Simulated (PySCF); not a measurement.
# C2H5O2S (SMILES [CH2]OS(C)=O): UB3LYP/aug-pc-1

Aim: the vertical ionisation energy of C2H5O2S at UB3LYP/aug-pc-1, from 2 runs. Input form: a Python script.

Program for the calculation: PySCF 2.14.0.

## 1. Starting point

C2H5O2S has 10 atoms, charge 0, and is taken as a doublet. As SMILES, `[CH2]OS(C)=O`. The shape is that of a GFN2-xTB optimisation. This is one conformer, not always the lowest.

Bond lengths: C1–O2 1.310 Å, O2–S3 1.766 Å, S3–C4 1.849 Å, S3–O5 1.439 Å, C1–H6 1.077 Å, C1–H7 1.080 Å, C4–H8 1.084 Å, C4–H9 1.084 Å, C4–H10 1.084 Å. Some angles: C1–O2–S3 125.5°, O2–S3–C4 94.9°, O2–S3–O5 104.7°, C4–S3–O5 105.1°, O2–C1–H6 118.5°, O2–C1–H7 120.8°, S3–C4–H8 109.3°, S3–C4–H9 107.7°, S3–C4–H10 108.7°, H6–C1–H7 120.2°.

## 2. A single-point energy at UB3LYP/aug-pc-1

run.py reads:

```python
from pyscf import gto, dft

system = gto.M(
    atom='''
C     -0.151330     1.129450     1.557980
O      0.761910     0.758720     0.694960
S      0.506880     0.537650    -1.038420
C     -0.342010    -1.095940    -0.864760
O      1.810680     0.229090    -1.562050
H      0.004130     2.040520     2.110850
H     -1.094780     0.607960     1.623990
H     -1.292280    -0.953980    -0.362980
H     -0.502770    -1.491870    -1.861130
H      0.299580    -1.761600    -0.298460
''',
    spin=1,
    verbose=3,
    charge=0,
    basis='aug-pc-1',
    max_memory=1860,
)

calc0 = dft.UKS(system, xc='b3lyp')
calc0.grids.level = 4
calc0.conv_tol = 1e-10
calc0.kernel()
if not calc0.converged:
    calc0 = calc0.newton().run(calc0.mo_coeff, calc0.mo_occ)

e_final = calc0.e_tot
print('E(%s) = %.9f' % ('B3LYP', e_final))
```

Command:

```sh
OMP_NUM_THREADS=1 python run.py
```

Output:

```text
converged SCF energy = -627.726539394679  <S^2> = 0.75551834  2S+1 = 2.0055107
E(B3LYP) = -627.726539395
```

Wall time 62 s (1 thread of Intel Xeon Platinum 8488C (Sapphire Rapids), shared host); peak memory 1.3 GiB.

## 3. The singlet cation

run.py reads:

```python
from pyscf import gto, dft

mol = gto.M(
    atom='''
C   -0.151330   1.129450   1.557980
O    0.761910   0.758720   0.694960
S    0.506880   0.537650  -1.038420
C   -0.342010  -1.095940  -0.864760
O    1.810680   0.229090  -1.562050
H    0.004130   2.040520   2.110850
H   -1.094780   0.607960   1.623990
H   -1.292280  -0.953980  -0.362980
H   -0.502770  -1.491870  -1.861130
H    0.299580  -1.761600  -0.298460
''',
    max_memory=1860,
    verbose=4,
    charge=1,
    basis='aug-pc-1',
)

calc0 = dft.RKS(mol, xc='b3lyp')
calc0.grids.level = 4
calc0.conv_tol = 1e-10
calc0.kernel()
if not calc0.converged:
    calc0 = calc0.newton().run(calc0.mo_coeff, calc0.mo_occ)

e_tot = calc0.e_tot
print('E = %.10f Eh' % e_tot)
```

Command:

```sh
OMP_NUM_THREADS=1 python run.py
```

Output:

```text
PySCF version 2.14.0

[... 84 lines left out ...]
converged SCF energy = -627.440307344547
E = -627.4403073445 Eh
```

It took 37 s on 1 thread of Intel Xeon Platinum 8488C (Sapphire Rapids), shared host; peak memory 1.3 GiB.

## 4. Outcome

At UB3LYP/aug-pc-1:

```
                                           quantity          value
                      doublet C2H5O2S: total energy  -627.72654 Eh
                     doublet C2H5O2S: dipole moment         3.57 D
doublet C2H5O2S: HOMO energy (highest over α and β)       -5.40 eV
 doublet C2H5O2S: LUMO energy (lowest over α and β)       -2.27 eV
                              doublet C2H5O2S: ⟨S²⟩          0.756
                       singlet cation: total energy  -627.44031 Eh
                        singlet cation: HOMO energy      -13.06 eV
                        singlet cation: LUMO energy      -10.10 eV
                      singlet cation: HOMO–LUMO gap        2.96 eV
 vertical ionisation energy (to the singlet cation)       7.789 eV
```

**Reading.** The vertical ionisation energy comes to 7.79 eV (180 kcal/mol). Only the singlet of the ionised species was computed; a triplet could lie lower.
